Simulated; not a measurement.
Stretching the C1–C2 bond in C3H8 (SMILES CCC) (multiplicity 1 held, fragments rigid). Energies count from the point at 1.526 Å.
Geometry at that point (charge 0, multiplicity 1):
```xyz
11

C      1.192     0.504    -0.089
C      0.113    -0.574    -0.033
C     -1.292     0.005     0.119
H      2.188     0.069    -0.198
H      1.029     1.178    -0.933
H      1.189     1.109     0.821
H      0.319    -1.253     0.800
H      0.159    -1.184    -0.941
H     -2.048    -0.781     0.157
H     -1.376     0.593     1.036
H     -1.537     0.663    -0.718
```

Signs of static correlation in cc-pVDZ, with CASSCF(2,2), from runs.

```tsv
R (Å)	T1 of restricted CCSD	⟨S²⟩ of UHF	largest double amplitude of restricted CCSD	weight of the CASSCF reference in MRCISD	CASSCF natural occupations
1.221	0.007	0.000	0.027	0.878	1.99 0.01
1.374	0.006	0.000	0.021	0.877	1.99 0.01
1.526	0.006	0.000	0.021	0.876	1.98 0.02
1.679	0.006	0.000	0.031	0.876	1.97 0.03
1.832	0.007	0.000	0.039	0.875	1.96 0.04
2.061	0.008	0.000	0.073	0.875	1.92 0.08
2.290	0.010	(withheld)	(withheld)	0.874	1.86 0.14
2.671	0.015	0.831	0.279	0.875	1.69 0.31
3.053	0.020	0.953	0.404	0.875	1.48 0.52
3.511	0.026	0.999	0.545	0.876	1.27 0.73
4.121	0.030	1.013	0.684	0.876	1.11 0.89
4.885	0.030	1.016	0.775	0.876	1.03 0.97
```

Problem. Complete the blanks.

Solution. 
- 2.290, ⟨S²⟩ of UHF: 0.451
- 2.290, largest double amplitude of restricted CCSD: 0.161

Doubts at one or more of the structures used: a restricted determinant that unrestricted orbitals would lower (R-CCSD(T)/cc-pVDZ); other coupled-cluster roots lie near (R-CCSD(T)/cc-pVDZ); a spin-contaminated determinant (U-CCSD(T)/cc-pVDZ); T1 above 0.05 (U-CCSD(T)/cc-pVDZ).
